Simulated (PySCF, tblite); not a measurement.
# C₅H₆O: tautomers, NMR shifts, electronic excitations, part 2 of 3

tblite 0.8.0 and PySCF 2.14.0. Atoms count from 0.

### 11 Geometry optimisation at B3LYP/6-31G*

This step treats C₅H₆O, `C#CCC(=C)O`.

Job settings and geometry (Å):

```
{"job": {"xc": "B3LYP", "basis": "6-31G*", "grid": 1, "kind": "geom"}, "charge": 0, "multiplicity": 1}
C      2.538048     0.295415    -0.609402
C      1.506437     0.532503    -0.052177
C      0.243522     0.791777     0.613237
C     -0.765107    -0.268860     0.245136
C     -1.420747    -0.294551    -0.906129
O     -0.910653    -1.201591     1.226261
H      3.447217     0.098541    -1.093541
H      0.396284     0.770028     1.694857
H     -0.120969     1.778394     0.318119
H     -2.122474    -1.076286    -1.145210
H     -1.263807     0.461077    -1.651362
H     -1.525354    -1.887817     0.940544
```

Log:

```text
step   0  E = -269.25145713  max force = 0.012142
step   1  E = -269.25376357  max force = 0.002844
step   2  E = -269.25436624  max force = 0.001851
step   3  E = -269.25513365  max force = 0.003917
step   4  E = -269.25521311  max force = 0.002262
step   5  E = -269.25532216  max force = 0.000499
step   6  E = -269.25532919  max force = 0.000168
optimisation converged
```

Run time: 40 s. Hardware: 1 thread of Intel Xeon at 2.70GHz, shared host.

Along the way:

| step | energy from step 0 (eV) | largest force component (eV/Å) |
| --- | --- | --- |
| 0 | 0.0000 | 0.6244 |
| 1 | -0.0628 | 0.1462 |
| 2 | -0.0792 | 0.0952 |
| 3 | -0.1000 | 0.2014 |
| 4 | -0.1022 | 0.1163 |
| 5 | -0.1052 | 0.0257 |
| 6 | -0.1054 | 0.0086 |

Distances of close pairs at the start and the end, largest changes first:

| bond | before (Å) | after (Å) | change (Å) |
| --- | --- | --- | --- |
| C0–H6 | 1.049 | 1.066 | +0.017 |
| C1–C2 | 1.451 | 1.467 | +0.016 |
| C3–C4 | 1.325 | 1.337 | +0.012 |
| C0–C1 | 1.196 | 1.207 | +0.011 |
| C4–H10 | 1.073 | 1.083 | +0.010 |
| C4–H9 | 1.077 | 1.087 | +0.010 |
| C2–H7 | 1.093 | 1.100 | +0.007 |
| O5–H11 | 0.965 | 0.971 | +0.006 |

The end geometry stands in the next job.

| at the end point | value |
| --- | --- |
| point group (found at 0.08 Å tolerance) | C1 |
| rotational constants (GHz, main isotopes) | 7.356, 2.263, 1.987 |
| dipole moment (D) | 1.21 |

### 12 Harmonic vibrations (C₅H₆O, C#CCC(=C)O): B3LYP/6-31G*

Job settings and geometry (Å):

```
{"job": {"xc": "B3LYP", "basis": "6-31G*", "grid": 2, "kind": "hessian"}, "charge": 0, "multiplicity": 1}
C      2.745325     0.254205    -0.320546
C      1.612127     0.495162     0.017314
C      0.237502     0.805886     0.423302
C     -0.748309    -0.303631     0.122217
C     -1.763669    -0.192384    -0.740386
O     -0.468629    -1.416200     0.863313
H      3.743030     0.029791    -0.621321
H      0.216914     1.001294     1.505219
H     -0.100282     1.722789    -0.072330
H     -2.461285    -1.007839    -0.916014
H     -1.919887     0.721644    -1.299980
H     -1.094176    -2.118527     0.622061
```

Log:

```text
coarse grid: 10240 points
cycle   1  E = -269.1972978869  dE =  7.866e-01  |g| = 6.991e-01  |ddm| = 3.502e+00
cycle   2  E = -269.1351451639  dE =  6.215e-02  |g| = 9.179e-01  |ddm| = 1.394e+00
cycle   3  E = -269.2989564997  dE = -1.638e-01  |g| = 1.488e-01  |ddm| = 8.183e-01
cycle   4  E = -269.3035225911  dE = -4.566e-03  |g| = 5.013e-02  |ddm| = 1.603e-01
cycle   5  E = -269.3039582631  dE = -4.357e-04  |g| = 2.902e-02  |ddm| = 6.004e-02
cycle   6  E = -269.3041608425  dE = -2.026e-04  |g| = 6.057e-03  |ddm| = 2.617e-02
cycle   7  E = -269.3041684855  dE = -7.643e-06  |g| = 2.635e-03  |ddm| = 7.618e-03
final grid: 99480 points
cycle   8  E = -269.2552932215  dE = -1.263e-05  |g| = 6.558e-03  |ddm| = 2.408e-02
cycle   9  E = -269.2552724137  dE =  2.081e-05  |g| = 1.123e-02  |ddm| = 1.566e-02
cycle  10  E = -269.2553037558  dE = -3.134e-05  |g| = 1.885e-03  |ddm| = 1.079e-02
cycle  11  E = -269.2553046110  dE = -8.551e-07  |g| = 4.697e-04  |ddm| = 1.972e-03
cycle  12  E = -269.2553046637  dE = -5.274e-08  |g| = 1.183e-04  |ddm| = 4.577e-04
cycle  13  E = -269.2553046670  dE = -3.334e-09  |g| = 2.514e-05  |ddm| = 1.138e-04
cycle  14  E = -269.2553046672  dE = -1.456e-10  |g| = 6.252e-06  |ddm| = 2.810e-05
cycle  15  E = -269.2553046672  dE = -1.091e-11  |g| = 2.441e-06  |ddm| = 7.089e-06
converged SCF energy = -269.2553046672

mode    cm-1
  1      65.5
  2     147.6
  3     336.8
  4     376.9
  5     406.8
  6     438.4
  7     486.0
  8     600.9
  9     624.6
 10     644.1
 11     729.0
 12     814.8
 13     878.1
 14     953.0
 15     975.6
 16    1004.2
 17    1199.0
 18    1251.5
 19    1349.9
 20    1405.7
 21    1474.7
 22    1490.4
 23    1742.5
 24    2244.9
 25    3034.9
 26    3094.4
 27    3172.2
 28    3265.9
 29    3497.6
 30    3733.0
ZPE 247.860  H(298)-E 267.828  G(298)-E 169.290 kJ/mol  S 330.50 J/(mol K)
```

Wall time 3.6 min (1 thread of Intel Xeon at 2.70GHz, shared host); peak memory 1.4 GiB.

Zero-point energy 247.86 kJ/mol (xTB gave 240.31).

### 13 Single point (C5H6O, C#CCC(=C)O): PBE0-D3(BJ)/def2-TZVP

Geometry: B3LYP/6-31G*.

Settings changed since step 12:

```diff
@@ -1,2 +1,2 @@
-{"job": {"xc": "B3LYP", "basis": "6-31G*", "grid": 2, "kind": "hessian"}, "charge": 0, "multiplicity": 1}
+{"job": {"kind": "sp", "xc": "PBE0", "basis": "def2-TZVP", "d3": "d3bj", "grid": 2}, "charge": 0, "multiplicity": 1}
 C      2.745325     0.254205    -0.320546
```

Log:

```text
coarse grid: 10240 points
cycle   1  E = -268.9813831253  dE =  7.844e-01  |g| = 6.620e-01  |ddm| = 3.199e+00
cycle   2  E = -268.9353612247  dE =  4.602e-02  |g| = 8.487e-01  |ddm| = 1.312e+00
cycle   3  E = -269.0671944917  dE = -1.318e-01  |g| = 1.284e-01  |ddm| = 8.373e-01
cycle   4  E = -269.0701992167  dE = -3.005e-03  |g| = 4.814e-02  |ddm| = 1.367e-01
cycle   5  E = -269.0706122429  dE = -4.130e-04  |g| = 2.588e-02  |ddm| = 4.440e-02
cycle   6  E = -269.0707658265  dE = -1.536e-04  |g| = 5.159e-03  |ddm| = 1.611e-02
cycle   7  E = -269.0707707045  dE = -4.878e-06  |g| = 2.486e-03  |ddm| = 6.151e-03
final grid: 99480 points
cycle   8  E = -269.0603560909  dE = -4.830e-05  |g| = 9.769e-03  |ddm| = 1.138e-01
cycle   9  E = -269.0603235702  dE =  3.252e-05  |g| = 1.581e-02  |ddm| = 1.798e-02
cycle  10  E = -269.0603750497  dE = -5.148e-05  |g| = 1.978e-03  |ddm| = 1.186e-02
cycle  11  E = -269.0603759299  dE = -8.802e-07  |g| = 6.376e-04  |ddm| = 1.950e-03
cycle  12  E = -269.0603760094  dE = -7.952e-08  |g| = 2.779e-04  |ddm| = 6.008e-04
cycle  13  E = -269.0603760272  dE = -1.783e-08  |g| = 5.285e-05  |ddm| = 1.893e-04
cycle  14  E = -269.0603760278  dE = -5.860e-10  |g| = 1.751e-05  |ddm| = 5.027e-05
converged SCF energy = -269.0603760278
```

It took 20 s on 1 thread of Intel Xeon at 2.70GHz, shared host.

### 14 Single point (C5H6O, C#CCC(=C)O): PBE0-D3(BJ)/def2-TZVP in benzonitrile

Geometry: B3LYP/6-31G*.

Settings changed since step 13:

```diff
@@ -1,2 +1,2 @@
-{"job": {"kind": "sp", "xc": "PBE0", "basis": "def2-TZVP", "d3": "d3bj", "grid": 2}, "charge": 0, "multiplicity": 1}
+{"job": {"kind": "sp", "xc": "PBE0", "basis": "def2-TZVP", "d3": "d3bj", "grid": 2, "solvent": "benzonitrile"}, "charge": 0, "multiplicity": 1}
 C      2.745325     0.254205    -0.320546
```

Log:

```text
final grid: 99480 points
cycle   1  E = -269.0723351367  dE = -1.110e-03  |g| = 2.916e-02  |ddm| = 3.028e-01
cycle   2  E = -269.0722242620  dE =  1.109e-04  |g| = 3.864e-02  |ddm| = 6.307e-02
cycle   3  E = -269.0725338346  dE = -3.096e-04  |g| = 7.862e-03  |ddm| = 3.155e-02
cycle   4  E = -269.0725473777  dE = -1.354e-05  |g| = 2.062e-03  |ddm| = 6.224e-03
cycle   5  E = -269.0725480970  dE = -7.193e-07  |g| = 1.224e-03  |ddm| = 2.561e-03
cycle   6  E = -269.0725484385  dE = -3.415e-07  |g| = 2.427e-04  |ddm| = 1.030e-03
cycle   7  E = -269.0725484523  dE = -1.386e-08  |g| = 3.052e-05  |ddm| = 2.603e-04
cycle   8  E = -269.0725484525  dE = -1.559e-10  |g| = 1.686e-05  |ddm| = 4.798e-05
converged SCF energy = -269.0725484525
```

Wall time 19 s (1 thread of Intel Xeon at 2.70GHz, shared host); peak memory 0.73 GiB.

### 15 Single point (C₅H₆O, C#CCC(=C)O): PBE0-D3(BJ)/def2-TZVP in ethanol

Geometry: B3LYP/6-31G*.

Settings changed since step 14:

```diff
@@ -1,2 +1,2 @@
-{"job": {"kind": "sp", "xc": "PBE0", "basis": "def2-TZVP", "d3": "d3bj", "grid": 2, "solvent": "benzonitrile"}, "charge": 0, "multiplicity": 1}
+{"job": {"kind": "sp", "xc": "PBE0", "basis": "def2-TZVP", "d3": "d3bj", "grid": 2, "solvent": "ethanol"}, "charge": 0, "multiplicity": 1}
 C      2.745325     0.254205    -0.320546
```

Log:

```text
final grid: 99480 points
cycle   1  E = -269.0723099019  dE = -1.105e-03  |g| = 2.911e-02  |ddm| = 3.022e-01
cycle   2  E = -269.0721992682  dE =  1.106e-04  |g| = 3.859e-02  |ddm| = 6.294e-02
cycle   3  E = -269.0725079247  dE = -3.087e-04  |g| = 7.850e-03  |ddm| = 3.151e-02
cycle   4  E = -269.0725214279  dE = -1.350e-05  |g| = 2.058e-03  |ddm| = 6.213e-03
cycle   5  E = -269.0725221447  dE = -7.168e-07  |g| = 1.221e-03  |ddm| = 2.554e-03
cycle   6  E = -269.0725224848  dE = -3.401e-07  |g| = 2.421e-04  |ddm| = 1.027e-03
cycle   7  E = -269.0725224986  dE = -1.379e-08  |g| = 3.048e-05  |ddm| = 2.596e-04
cycle   8  E = -269.0725224987  dE = -1.562e-10  |g| = 1.684e-05  |ddm| = 4.794e-05
converged SCF energy = -269.0725224987
```

It took 19 s on 1 thread of Intel Xeon at 2.70GHz, shared host; peak memory 0.73 GiB.

### 16 Tautomers: PBE0-D3(BJ)/def2-TZVP

This step combines the energies above: geometries from B3LYP/6-31G*, zero-point and thermal terms from B3LYP/6-31G*.

Job settings and geometry (Å):

```
{"job": {"kind": "ta", "tautomers": ["C#CC=C(C)O", "C#CCC(=C)O"], "geom": {"xc": "B3LYP", "basis": "6-31G*", "grid": 1}, "hess": 1, "level": {"xc": "PBE0", "basis": "def2-TZVP", "d3": "d3bj", "solvents": ["benzonitrile", "ethanol"]}}, "charge": 0, "multiplicity": 1}
C      2.129133    -0.463054     1.174323
C      1.435765     0.136631     0.388228
C      0.589909     0.845428    -0.568244
C     -0.755979     0.162366    -0.904603
C     -1.470921    -0.565186     0.212915
O     -1.210815     0.258692    -2.024953
H      2.746224    -0.991602     1.864924
H      1.111135     1.011782    -1.517290
H      0.338884     1.842322    -0.171758
H     -2.460235    -0.876947    -0.126703
H     -1.559032     0.074189     1.099876
H     -0.887597    -1.441642     0.517705
```

Output (the driver's rows laid out field by field):

```text
tautomers, PBE0-D3(BJ)/def2-TZVP // B3LYP/6-31G*

row 1
  formula                 C5H6O
  charge                  0
  multiplicity            1
  smiles                  C#CCC(C)=O
  kept                    yes
  pieces                  1
  point_group             C1
  electronic              0.0
  enthalpy                0.0
  free_energy             0.0
  solution                benzonitrile 0.0, ethanol 0.0
  share_gas               0.9629
  share_solution          benzonitrile 0.996, ethanol 0.996

row 2
  formula                 C5H6O
  charge                  0
  multiplicity            1
  smiles                  C#C/C=C(/C)O
  kept                    yes
  pieces                  1
  point_group             Cs
  electronic              4.35
  enthalpy                5.83
  free_energy             8.07
  solution                benzonitrile 13.67, ethanol 13.67
  share_gas               0.03713
  share_solution          benzonitrile 0.004012, ethanol 0.004012

row 3
  formula                 C5H6O
  charge                  0
  multiplicity            1
  smiles                  C#CCC(=C)O
  kept                    yes
  pieces                  1
  point_group             C1
  electronic              55.67
  enthalpy                56.5
  free_energy             59.1
  solution                benzonitrile 54.31, ethanol 54.33
  share_gas               4.263e-11
  share_solution          benzonitrile 3.045e-10, ethanol 3.02e-10
```

Wall time 15 min (1 thread of Intel Xeon at 2.70GHz, shared host); peak memory 0.73 GiB.

Some single points behind these values are not shown above.

Energies above the first form (kJ/mol, gas phase, 298 K for the thermal columns):

| no. | tautomer | electronic | enthalpy | free energy |
| --- | --- | --- | --- | --- |
| form 0 | C#CCC(C)=O | 0.0 | 0.0 | 0.0 |
| form 1 | C#C/C=C(/C)O | 4.3 | 5.8 | 8.1 |
| form 2 | C#CCC(=C)O | 55.7 | 56.5 | 59.1 |

Free energies in a continuum (kJ/mol, same sign): benzonitrile: form 0 0.0, form 1 13.7, form 2 54.3; ethanol: form 0 0.0, form 1 13.7, form 2 54.3.

Shares at 298 K in the gas phase: 0: 96 %, 1: 4 %, 2: 0 %.

### 17 NMR shifts: GIAO PBE0/pcSseg-1

Settings changed since step 16:

```diff
@@ -1,2 +1,2 @@
-{"job": {"kind": "ta", "tautomers": ["C#CC=C(C)O", "C#CCC(=C)O"], "geom": {"xc": "B3LYP", "basis": "6-31G*", "grid": 1}, "hess": 1, "level": {"xc": "PBE0", "basis": "def2-TZVP", "d3": "d3bj", "solvents": ["benzonitrile", "ethanol"]}}, "charge": 0, "multiplicity": 1}
+{"job": {"kind": "nmr", "xc": "PBE0", "basis": "pcSseg-1", "pop": false}, "charge": 0, "multiplicity": 1}
 C      2.129133    -0.463054     1.174323
```

Method: GIAO PBE0/pcSseg-1 NMR shielding, non-relativistic, gas phase.

Log:

```text
coarse grid: 10240 points
cycle   1  E = -268.7562579131  dE =  7.623e-01  |g| = 8.197e-01  |ddm| = 3.215e+00
cycle   2  E = -268.3455178726  dE =  4.107e-01  |g| = 1.674e+00  |ddm| = 2.520e+00
cycle   3  E = -268.8871306036  dE = -5.416e-01  |g| = 1.820e-01  |ddm| = 1.932e+00
cycle   4  E = -268.8941875614  dE = -7.057e-03  |g| = 7.403e-02  |ddm| = 2.022e-01
cycle   5  E = -268.8949803926  dE = -7.928e-04  |g| = 4.743e-02  |ddm| = 7.087e-02
cycle   6  E = -268.8955123482  dE = -5.320e-04  |g| = 6.520e-03  |ddm| = 3.322e-02
cycle   7  E = -268.8955215680  dE = -9.220e-06  |g| = 2.117e-03  |ddm| = 6.119e-03
final grid: 99480 points
cycle   8  E = -268.9437985196  dE = -2.774e-06  |g| = 1.353e-02  |ddm| = 2.885e-02
cycle   9  E = -268.9436950584  dE =  1.035e-04  |g| = 2.713e-02  |ddm| = 3.082e-02
cycle  10  E = -268.9438329734  dE = -1.379e-04  |g| = 2.131e-03  |ddm| = 2.173e-02
cycle  11  E = -268.9438339264  dE = -9.530e-07  |g| = 5.170e-04  |ddm| = 1.680e-03
cycle  12  E = -268.9438339847  dE = -5.833e-08  |g| = 1.901e-04  |ddm| = 4.517e-04
cycle  13  E = -268.9438339934  dE = -8.712e-09  |g| = 3.100e-05  |ddm| = 1.552e-04
cycle  14  E = -268.9438339936  dE = -2.316e-10  |g| = 6.584e-06  |ddm| = 3.664e-05
converged SCF energy = -268.9438339936

GIAO shielding tensors (ppm)
atom      isotropic    diamagn.    paramagn.     s11        s22        s33       span
  0 C      105.353     257.983    -152.629     32.895     36.426    246.739    213.844
  1 C      103.008     265.712    -162.703      5.135     10.947    292.944    287.809
  2 C      147.412     249.089    -101.677    128.010    138.574    175.650     47.640
  3 C      -24.479     248.570    -273.049   -115.839    -50.583     92.984    208.824
  4 C      154.685     251.381     -96.697    134.357    143.279    186.418     52.061
  5 O     -371.633     397.407    -769.040   -968.121   -448.247    301.470   1269.590
  6 H       29.356      33.355      -3.999     24.517     24.718     38.832     14.315
  7 H       28.349      28.131       0.218     23.978     28.125     32.944      8.966
  8 H       28.392      27.925       0.467     25.140     27.403     32.633      7.494
  9 H       29.489      28.580       0.910     26.267     27.751     34.451      8.184
 10 H       29.098      29.900      -0.801     25.870     29.216     32.210      6.340
 11 H       28.458      30.035      -1.577     24.338     29.562     31.474      7.137
```

Run time: 19 s. Hardware: 1 thread of Intel Xeon at 2.70GHz, shared host.

No reference compound was run at this level, so shieldings alone are listed. Atoms listed in one row are averaged.

| atoms | environment | σ (ppm) |
| --- | --- | --- |
| C3 | ketone carbonyl carbon | -24.5 |
| C1 | alkyne carbon | 103.0 |
| C0 | terminal alkyne carbon | 105.4 |
| C2 | sp3 CH2 α to a carbonyl | 147.4 |
| C4 | methyl carbon α to a carbonyl | 154.7 |
| H7, H8 | hydrogen on an sp3 CH2 α to a carbonyl | 28.37 |
| H9, H10, H11 | hydrogen on a methyl carbon α to a carbonyl | 29.02 |
| H6 | hydrogen on a terminal alkyne carbon | 29.36 |
| O5 | ketone oxygen | -371.6 |

### 18 NMR shifts (C5H6O, C#CCC(=C)O): GIAO PBE0/pcSseg-1

Job settings and geometry (Å):

```
{"job": {"kind": "nmr", "xc": "PBE0", "basis": "pcSseg-1", "pop": false}, "charge": 0, "multiplicity": 1}
C      2.745325     0.254205    -0.320546
C      1.612127     0.495162     0.017314
C      0.237502     0.805886     0.423302
C     -0.748309    -0.303631     0.122217
C     -1.763669    -0.192384    -0.740386
O     -0.468629    -1.416200     0.863313
H      3.743030     0.029791    -0.621321
H      0.216914     1.001294     1.505219
H     -0.100282     1.722789    -0.072330
H     -2.461285    -1.007839    -0.916014
H     -1.919887     0.721644    -1.299980
H     -1.094176    -2.118527     0.622061
```

Method: GIAO PBE0/pcSseg-1 NMR shielding, non-relativistic, gas phase.

Log:

```text
coarse grid: 10240 points
cycle   1  E = -268.7887272602  dE =  7.911e-01  |g| = 6.357e-01  |ddm| = 3.255e+00
cycle   2  E = -268.7523542598  dE =  3.637e-02  |g| = 7.967e-01  |ddm| = 1.166e+00
cycle   3  E = -268.8689198165  dE = -1.166e-01  |g| = 1.212e-01  |ddm| = 6.471e-01
cycle   4  E = -268.8716818427  dE = -2.762e-03  |g| = 4.790e-02  |ddm| = 1.178e-01
cycle   5  E = -268.8721165463  dE = -4.347e-04  |g| = 2.412e-02  |ddm| = 4.239e-02
cycle   6  E = -268.8722515497  dE = -1.350e-04  |g| = 4.282e-03  |ddm| = 1.802e-02
cycle   7  E = -268.8722547537  dE = -3.204e-06  |g| = 2.247e-03  |ddm| = 5.240e-03
final grid: 99480 points
cycle   8  E = -268.9203399829  dE = -1.992e-05  |g| = 1.017e-02  |ddm| = 3.553e-02
cycle   9  E = -268.9203079010  dE =  3.208e-05  |g| = 1.621e-02  |ddm| = 1.880e-02
cycle  10  E = -268.9203611760  dE = -5.328e-05  |g| = 1.599e-03  |ddm| = 1.241e-02
cycle  11  E = -268.9203617917  dE = -6.157e-07  |g| = 3.256e-04  |ddm| = 1.525e-03
cycle  12  E = -268.9203618072  dE = -1.550e-08  |g| = 1.938e-04  |ddm| = 3.681e-04
cycle  13  E = -268.9203618155  dE = -8.323e-09  |g| = 6.445e-05  |ddm| = 1.528e-04
cycle  14  E = -268.9203618165  dE = -9.692e-10  |g| = 1.090e-05  |ddm| = 4.779e-05
converged SCF energy = -268.9203618165

GIAO shielding tensors (ppm)
atom      isotropic    diamagn.    paramagn.     s11        s22        s33       span
  0 C      109.564     257.243    -147.679     34.885     39.585    254.222    219.337
  1 C      101.513     263.131    -161.618      4.223      5.946    294.372    290.149
  2 C      157.740     243.635     -85.895    143.876    153.924    175.420     31.544
  3 C       19.207     252.304    -233.098    -94.971     46.479    106.111    201.082
  4 C       97.201     256.019    -158.818     10.810    134.285    146.508    135.698
  5 O      191.592     390.109    -198.517    114.838    218.331    241.606    126.768
  6 H       29.685      33.028      -3.343     24.568     24.725     39.762     15.194
  7 H       28.417      26.435       1.982     24.303     27.435     33.514      9.211
  8 H       28.727      28.239       0.487     24.183     28.548     33.448      9.265
  9 H       27.427      30.327      -2.900     24.852     25.539     31.891      7.039
 10 H       27.394      31.128      -3.734     25.130     25.543     31.509      6.379
 11 H       27.177      31.610      -4.434     21.117     24.995     35.418     14.301
```

It took 15 s on 1 thread of Intel Xeon at 2.70GHz, shared host.

No reference compound was run at this level, so shieldings alone are listed. Atoms listed in one row are averaged.

| atoms | environment | σ (ppm) |
| --- | --- | --- |
| C3 | alkene carbon bearing oxygen | 19.2 |
| C4 | β carbon of an enol-ether or enamine type C=C | 97.2 |
| C1 | alkyne carbon | 101.5 |
| C0 | terminal alkyne carbon | 109.6 |
| C2 | allylic sp3 CH2 | 157.7 |
| H11 | hydrogen on an enol oxygen | 27.18 |
| H10 | hydrogen on a β carbon of an enol-ether or enamine type C=C | 27.39 |
| H9 | hydrogen on a β carbon of an enol-ether or enamine type C=C | 27.43 |
| H7, H8 | hydrogen on an allylic sp3 CH2 | 28.57 |
| H6 | hydrogen on a terminal alkyne carbon | 29.68 |
| O5 | enol oxygen | 191.6 |

(Part 2 of 3 ends here.)
